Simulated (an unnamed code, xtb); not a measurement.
Stretching the S1–S2 bond in S2 (multiplicity 3 held). Energies count from the point at 1.904 Å.


| level | energy at R = 7.615 Å (kcal/mol) | cost |
|---|---|---|
| GFN2-xTB | 113.34 | - |
| RO-HF/cc-pV(T+d)Z | 292.10 | - |
| U-HF/cc-pV(T+d)Z | 61.70 | - |
| RO-PBE/cc-pV(T+d)Z | 152.29 | - |
| U-PBE/cc-pV(T+d)Z | 124.27 | ×1 |
| RO-r2SCAN/cc-pV(T+d)Z | 165.89 | - |
| U-r2SCAN/cc-pV(T+d)Z | 119.04 | ×2 |
| RO-B3LYP/cc-pV(T+d)Z | 174.60 | - |
| U-B3LYP/cc-pV(T+d)Z | 111.18 | ×0.6 |
| RO-wB97X-V/cc-pV(T+d)Z | 264.78 | - |
| U-wB97X-V/cc-pV(T+d)Z | 113.22 | ×2 |
| U-MP2/cc-pV(T+d)Z | 115.42 | - |
| U-SCS-MP2/cc-pV(T+d)Z | 107.35 | - |
| U-CCSD/cc-pV(T+d)Z | 99.62 | - |
| U-CCSD(T)/cc-pV(T+d)Z | 104.36 | ×0.4 |
| CASSCF(12,8)/cc-pV(T+d)Z | 78.29 | - |
| SC-NEVPT2 on CASSCF(12,8)/cc-pV(T+d)Z | 96.47 | - |
| FIC-NEVPT4(SD) on CASSCF(12,8)/cc-pV(T+d)Z | 95.11 | - |
| FIC-MRCISD on CASSCF(12,8)/cc-pV(T+d)Z | 92.18 | - |
| FIC-MRCISD+Q on CASSCF(12,8)/cc-pV(T+d)Z | 94.09 | - |

The rows run from 61.70 (U-HF/cc-pV(T+d)Z) to 292.10 kcal/mol (RO-HF/cc-pV(T+d)Z). In cc-pV(T+d)Z the value moves U-HF 61.70, U-MP2 115.42, U-CCSD 99.62, U-CCSD(T) 104.36, a shift of 42.67 from U-HF to U-CCSD(T). The 4 U-functionals in cc-pV(T+d)Z without D3 or D4 span 13.09, from U-B3LYP to U-PBE.

Restricted levels (R-, RO-) in cc, def2 and unpolarised 6-31G sets keep to the state of the molecule at rest. Unrestricted levels (U-) break spin symmetry where that is lower. Active spaces are followed from rest. Curves can end on different states.

Frozen-core correlation.

Doubts at one or more of the structures used: a restricted determinant that unrestricted orbitals would lower (RO-HF/cc-pV(T+d)Z, RO-PBE/cc-pV(T+d)Z, RO-r2SCAN/cc-pV(T+d)Z, RO-B3LYP/cc-pV(T+d)Z, RO-wB97X-V/cc-pV(T+d)Z); a spin-contaminated determinant (U-HF/cc-pV(T+d)Z, U-PBE/cc-pV(T+d)Z, U-r2SCAN/cc-pV(T+d)Z, U-B3LYP/cc-pV(T+d)Z, U-wB97X-V/cc-pV(T+d)Z, U-MP2/cc-pV(T+d)Z, U-SCS-MP2/cc-pV(T+d)Z, U-CCSD/cc-pV(T+d)Z, U-CCSD(T)/cc-pV(T+d)Z); the program's own flag: large difference (U-CCSD/cc-pV(T+d)Z, U-CCSD(T)/cc-pV(T+d)Z).

Run with the unnamed code (Gaussian basis) for Hartree–Fock, density functionals and correlated methods; xtb for the GFN methods. Values without a source in brackets are computed. The GFN methods have no spin term and hold the electronic entropy of 300 K.

Costs are rough ratios of core time to U-PBE/cc-pV(T+d)Z (about 110 s over the structures, on one shared machine); a dash marks a level with no comparable run of its own.

The unnamed code is an electronic-structure program.
